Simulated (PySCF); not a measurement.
Compound: cyclobutanecarbaldehyde, C5H8O.
Numbering: `[O:1]=[CH:2][CH:3]1[CH2:4][CH2:5][CH2:6]1` (hydrogens: H7 on C2; H8 on C3; H9, H10 on C4; H11, H12 on C5; H13, H14 on C6)

Geometry (GFN2-xTB, Å), atoms numbered from 1 in this order:
```
atom  x, y, z in Å
O1    -2.8853    0.1595    0.6026
C2    -1.6908    0.1630    0.7092
C3    -0.7166   -0.0571   -0.4004
C4     0.3543   -1.1190   -0.0587
C5     1.4235   -0.0215    0.0375
C6     0.3989    1.0121   -0.4512
H7    -1.2042    0.3361    1.6913
H8    -1.2537   -0.2180   -1.3354
H9     0.1684   -1.6726    0.8598
H10    0.5175   -1.8253   -0.8684
H11    2.2869   -0.1582   -0.6094
H12    1.7734    0.1585    1.0513
H13    0.5846    1.3778   -1.4577
H14    0.2424    1.8643    0.2073
```

Method used: TDDFT PBE0/def2-SVPD, vertical, gas phase, core orbitals frozen in the response (PySCF).

Ground-to-excited transition dipoles (e·a0, same axes as the geometry; the sign carries no meaning), for the states with f of 0.002 or more among the lowest 8:

```
state  E (eV)      μx      μy      μz
   S3   7.000   0.088  -0.058  -0.292
   S4   7.143   0.491  -0.009  -0.003
   S5   7.284  -0.308  -0.037  -0.228
   S6   7.528   0.179   0.040   0.232
   S8   7.799  -0.002  -0.155   0.025
```

**Question.** Work out the oscillator strengths.

**Answer.** f = (2/3) ΔE |μ|² with ΔE in hartree (27.2114 eV).

```
state  |μ|² (au)  |μ| (D)      f
   S3      0.096     0.79  0.017
   S4      0.241     1.25  0.042
   S5      0.149     0.98  0.027
   S6      0.088     0.75  0.016
   S8      0.025     0.40  0.005
```

**Question.** The point group is Cs. Which irreducible representation does each state belong to?

**Answer.** From a totally symmetric ground state, an allowed state transforms like the component of the dipole operator along its μ. Polarised normal to the mirror plane, so A″: S8. Polarised in the mirror plane, so A′: S3, S4, S5 and S6.

**Question.** Which bond between heavy atoms lies closest to the direction of the S4 transition dipole?

**Answer.** O1–C2, at 6° from it; next C3–C6 and C3–C4 at 45°.

**Question.** What angle do the transition dipoles of S5 and S6 make?

**Answer.** |cos θ| = |μa·μb| / (|μa| |μb|) = 0.96, so θ ≈ 16° (taken between 0 and 90°, since the signs are arbitrary).

**Question.** What peak molar absorption coefficient would the strongest computed level give as a lone Gaussian band 0.5 eV wide at half height?

**Answer.** ε(max) = 2.175×10⁸ f / FWHM, with the width in cm⁻¹. S4: 2.175×10⁸ × 0.0423 / 4033 ≈ 2300 L mol⁻¹ cm⁻¹.

Hardware: an Arm Neoverse V1 with one thread, no GPU, shared host. Cost: 24 s of wall time.

One conformer stands for the species.
